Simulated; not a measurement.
## 1T (CdI2-type) ZrTe₂

All values below come from PBEsol (plane waves, PAW).

Settings: plane-wave cutoff 520 eV, 18×18×8 k mesh (along the axes of the cell as run), Fermi–Dirac smearing 0.05 eV, scalar-relativistic PAW data made under PBE.

Cell (relaxed at this level):

Space group P-3m1 (No. 164); a = b = 3.872 Å, c = 6.593 Å, α = β = 90.00°, γ = 120.00°

| atom | site | symmetry | x | y | z |
|---|---|---|---|---|---|
| Zr | 1a | -3m. | 0.0000 | 0.0000 | 0.0000 |
| Te | 2d | 3m. | 0.3333 | 0.6667 | 0.2752 |

```
Quantity                 Value
---------------  -------------
bulk modulus B0       29.7 GPa
band gap         zero (no gap)
```

Note: the cell comes from a level without a dispersion term, which matters for the spacing of layers, chains or molecules; the relaxation could not lower the start's symmetry, so the cell can be a saddle point above a distorted one; the bulk modulus comes from volumes at which shape and atoms were relaxed.

Spin–orbit coupling is not included; it can open a gap where bands touch, and shift volumes and moduli.

Static lattice: no zero-point or thermal effects.
